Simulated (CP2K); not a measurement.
**NaLi (lithium sodium) at PBE0/TZV2P-MOLOPT-PBE0-GTH (core potential)**

Aim: the vertical ionisation energy of NaLi (lithium sodium) at PBE0/TZV2P-MOLOPT-PBE0-GTH (core potential), from 2 runs. 

The calculation is run with CP2K 2026.2.

2 further runs of the same task are left out: 1 that didn't finish, 1 set aside as unsound or not needed.

## (1) The molecule

The species is NaLi (2 atoms), meant as a singlet with charge 0. As SMILES, `[Li][Na]`. The bond length is the measured one.

Bond lengths: Li1–Na2 2.810 Å.

## (2) The energy at PBE0/TZV2P-MOLOPT-PBE0-GTH (core potential)

Input file qs.inp:

```
&GLOBAL
    PROJECT qs
    RUN_TYPE ENERGY
    PRINT_LEVEL MEDIUM
&END
&FORCE_EVAL
    METHOD QS
    &DFT
        BASIS_SET_FILE_NAME BASIS_MOLOPT_UZH
        BASIS_SET_FILE_NAME BASIS_ADMM_UZH
        POTENTIAL_FILE_NAME POTENTIAL_UZH
        # Quickstep
        &QS
            METHOD GPW
            EPS_DEFAULT 1.0E-10
        &END
        &MGRID
            CUTOFF 400
            REL_CUTOFF 50
            NGRIDS 4
        &END
        # cluster boundary conditions
        &POISSON
            PERIODIC NONE
            POISSON_SOLVER MULTIPOLE
        &END
        # SCF settings
        &SCF
            SCF_GUESS ATOMIC
            EPS_SCF 1.0E-06
            MAX_SCF 80
            ADDED_MOS 10
            &DIAGONALIZATION
                ALGORITHM STANDARD
            &END
            &MIXING
                METHOD DIRECT_P_MIXING
                ALPHA 0.4
            &END
        &END
        # functional
        &XC
            &XC_FUNCTIONAL
                &PBE
                    SCALE_X 0.75
                    SCALE_C 1.0
                &END
            &END
            # exact exchange
            &HF
                FRACTION 0.25
                &SCREENING
                    EPS_SCHWARZ 1.0E-09
                &END
                &MEMORY
                    MAX_MEMORY 1050
                &END
            &END
        &END
        &AUXILIARY_DENSITY_MATRIX_METHOD
            ADMM_TYPE ADMMS
            EXCH_CORRECTION_FUNC PBEX
        &END
        &PRINT
            &MOMENTS
                PERIODIC F
                REFERENCE COM
                MAX_MOMENT 1
            &END
            &MO ON
                ENERGIES T
                OCCUPATION_NUMBERS T
                NDIGITS 6
                &EACH
                    QS_SCF 0
                &END
                ADD_LAST NUMERIC
            &END
            &HIRSHFELD OFF
            &END
        &END
    &END
    &SUBSYS
        # vacuum box
        &CELL
            ABC 9.4 9.4 12.2
            PERIODIC NONE
        &END
        &COORD
            Li     4.700000     4.700000     4.695000
            Na     4.700000     4.700000     7.505000
        &END
        &KIND Li
            BASIS_SET ORB TZV2P-MOLOPT-PBE0-GTH-q3
            BASIS_SET AUX_FIT admm-tzp-q3
            POTENTIAL GTH-PBE0-q3
        &END
        &KIND Na
            BASIS_SET ORB TZV2P-MOLOPT-PBE0-GTH-q9
            BASIS_SET AUX_FIT admm-tzp-q9
            POTENTIAL GTH-PBE0-q9
        &END
    &END
&END
```

Launch:

```bash
$ OMP_NUM_THREADS=1 cp2k.psmp qs.inp > qs.out
```

Log:

```text
CP2K| version string:                                       CP2K version 2026.2
[...]
 GLOBAL| Method name                                                        CP2K
[...]
 GLOBAL| Run type                                                         ENERGY
[...]
 DFT| Spin restricted Kohn-Sham (RKS) calculation                            RKS
 DFT| Multiplicity                                                             1
[...]
 DFT| Charge                                                                   0
[...]
 FUNCTIONAL| PBE:
 QS| Method:                                                                 GPW
[...]
 QS| Density cutoff [a.u.]:                                                200.0
[...]
 QS| Relative density cutoff [a.u.]:                                        25.0
[...]
                             - Atoms:                                          2
[...]
                             - Spherical basis functions:                     33
[...]
 Number of electrons:                                                         12
[...]
     1 P_Mix/Diag. 0.40E+00    3.3     0.51755128       -55.2307313335 -5.52E+01
[...]
    14 DIIS/Diag.  0.51E-06    3.1     0.00000019       -55.4641347160 -5.76E-13
  *** SCF run converged in    14 steps ***
[...]
  Overlap energy of the core charge distribution:               0.00000000000000
  Self energy of the core charge distribution:               -110.94412489690787
  Core Hamiltonian energy:                                     32.60678246629759
  Hartree energy:                                              31.89595018461178
  Exchange-correlation energy:                                 -6.85697369176523
  Hartree-Fock Exchange energy:                                -2.16576877828407
  Total energy:                                               -55.46413471604779
[...]
                     Mulliken Population Analysis
 #  Atom  Element  Kind  Atomic population                           Net charge
       1     Li       1          2.966186                              0.033814
       2     Na       2          9.033814                             -0.033814
 # Total charge                             12.000000                 -0.000000
[...]
  Dipole moment [Debye]
    X= -0.2532703E-06 Y= -0.1404611E-07 Z=  0.1020293E+00  Total=      0.1020293
 ENERGY| Total FORCE_EVAL ( QS ) energy [hartree]            -55.464134716047795
[...]
```

It took 43 s on 1 thread of Arm Neoverse V1, shared host; peak memory 1 GiB.

## (3) The doublet cation, same level

Input file mol.inp:

```
&GLOBAL
    PROJECT mol
    RUN_TYPE ENERGY
    PRINT_LEVEL MEDIUM
&END GLOBAL

&FORCE_EVAL
    METHOD QUICKSTEP
    &DFT
        BASIS_SET_FILE_NAME BASIS_MOLOPT_UZH
        BASIS_SET_FILE_NAME BASIS_ADMM_UZH
        POTENTIAL_FILE_NAME POTENTIAL_UZH
        CHARGE 1
        MULTIPLICITY 2
        SPIN_POLARIZED T
        &QS
            METHOD GPW
            EPS_DEFAULT 1.0E-10
        &END QS
        &MGRID
            CUTOFF 400
            REL_CUTOFF 50
            NGRIDS 4
        &END MGRID
        # cluster boundary conditions
        &POISSON
            PERIODIC NONE
            POISSON_SOLVER MULTIPOLE
        &END POISSON
        &SCF
            SCF_GUESS ATOMIC
            EPS_SCF 1.0E-06
            MAX_SCF 50
            &OT
                MINIMIZER CG
                PRECONDITIONER FULL_ALL
            &END OT
            &OUTER_SCF
                EPS_SCF 1.0E-06
                MAX_SCF 10
            &END OUTER_SCF
        &END SCF
        # functional
        &XC
            &XC_FUNCTIONAL
                &PBE
                    SCALE_X 0.75
                    SCALE_C 1.0
                &END PBE
            &END XC_FUNCTIONAL
            # exact exchange
            &HF
                FRACTION 0.25
                &SCREENING
                    EPS_SCHWARZ 1.0E-09
                &END SCREENING
                &MEMORY
                    MAX_MEMORY 1050
                &END MEMORY
            &END HF
        &END XC
        &AUXILIARY_DENSITY_MATRIX_METHOD
            ADMM_TYPE ADMMS
            EXCH_CORRECTION_FUNC PBEX
        &END AUXILIARY_DENSITY_MATRIX_METHOD
        &PRINT
            &MOMENTS
                PERIODIC F
                REFERENCE COM
                MAX_MOMENT 1
            &END MOMENTS
            &MO_CUBES
                NLUMO 5
                NHOMO -1
                WRITE_CUBE F
            &END MO_CUBES
            &HIRSHFELD OFF
            &END HIRSHFELD
        &END PRINT
    &END DFT
    # structure
    &SUBSYS
        # vacuum box
        &CELL
            ABC 9.4 9.4 12.2
            PERIODIC NONE
        &END CELL
        &COORD
            Li     0.000000     0.000000     0.000000
            Na     0.000000     0.000000     2.810000
        &END COORD
        &TOPOLOGY
            &CENTER_COORDINATES
            &END CENTER_COORDINATES
        &END TOPOLOGY
        &KIND Li
            BASIS_SET ORB TZV2P-MOLOPT-PBE0-GTH-q3
            BASIS_SET AUX_FIT admm-tzp-q3
            POTENTIAL GTH-PBE0-q3
        &END KIND
        &KIND Na
            BASIS_SET ORB TZV2P-MOLOPT-PBE0-GTH-q9
            BASIS_SET AUX_FIT admm-tzp-q9
            POTENTIAL GTH-PBE0-q9
        &END KIND
    &END SUBSYS
&END FORCE_EVAL
```

Launch:

```bash
$ OMP_NUM_THREADS=1 cp2k.psmp -i mol.inp > mol.out 2>&1
```

Log, cut to the lines that bear on the results:

```text
CP2K| version string:                                       CP2K version 2026.2
[...]
 GLOBAL| Method name                                                        CP2K
[...]
 GLOBAL| Run type                                                         ENERGY
[...]
 DFT| Spin unrestricted (spin-polarized) Kohn-Sham calculation               UKS
 DFT| Multiplicity                                                             2
[...]
 DFT| Charge                                                                   1
[...]
 FUNCTIONAL| PBE:
 QS| Method:                                                                 GPW
[...]
 QS| Density cutoff [a.u.]:                                                200.0
[...]
 QS| Relative density cutoff [a.u.]:                                        25.0
[...]
                             - Atoms:                                          2
[...]
                             - Spherical basis functions:                     33
[...]
 Number of electrons:                                                          6
[...]
     1 OT CG       0.15E+00    8.2     0.15540988       -54.3340299810 -5.43E+01
[...]
    13 OT CG       0.20E+00    8.0     0.00000073       -55.2731119120 -1.50E-10
  *** SCF run converged in    13 steps ***
[...]
  Overlap energy of the core charge distribution:               0.00000000000000
  Self energy of the core charge distribution:               -110.94412489690787
  Core Hamiltonian energy:                                     32.53477299866944
  Hartree energy:                                              32.03275218366446
  Exchange-correlation energy:                                 -6.75290776810752
  Hartree-Fock Exchange energy:                                -2.14360442931081
  Total energy:                                               -55.27311191199230
[...]
                     Mulliken Population Analysis
 #  Atom  Element  Kind  Atomic population (alpha,beta) Net charge  Spin moment
       1     Li       1         1.450865     1.000161     0.548975     0.450704
       2     Na       2         4.549135     3.999839     0.451025     0.549296
 # Total charge and spin        6.000000     5.000000     1.000000     1.000000
[...]
  Dipole moment [Debye]
    X=  0.9204115E-05 Y=  0.1267882E-04 Z= -0.3431100E+01  Total=      3.4310997
[...]
 HOMO - LUMO gap [eV] :   31.217212
 ENERGY| Total FORCE_EVAL ( QS ) energy [hartree]            -55.273111911992295
[...]
```

Wall time 3 min (1 thread of Arm Neoverse V1, shared host); peak memory 1.4 GiB.

## (4) Summary of results

At PBE0/TZV2P-MOLOPT-PBE0-GTH (core potential):

| quantity | value |
| --- | --- |
| singlet NaLi: total energy | -55.46413 Eh |
| singlet NaLi: dipole moment | 0.10 D |
| singlet NaLi: HOMO energy | -3.58 eV |
| singlet NaLi: LUMO energy | -1.07 eV |
| singlet NaLi: HOMO–LUMO gap | 2.51 eV |
| doublet cation: total energy | -55.27311 Eh |
| doublet cation: HOMO energy (highest over α and β) | -9.30 eV |
| doublet cation: LUMO energy (lowest over α and β) | -6.23 eV |
| doublet cation: ⟨S²⟩ | 0.750 |
| vertical ionisation energy (to the doublet cation) | 5.198 eV |

What this shows: The vertical ionisation energy comes to 5.20 eV (120 kcal/mol). The negative HOMO energy of the first species, 3.58 eV, lies 1.62 eV below that difference.
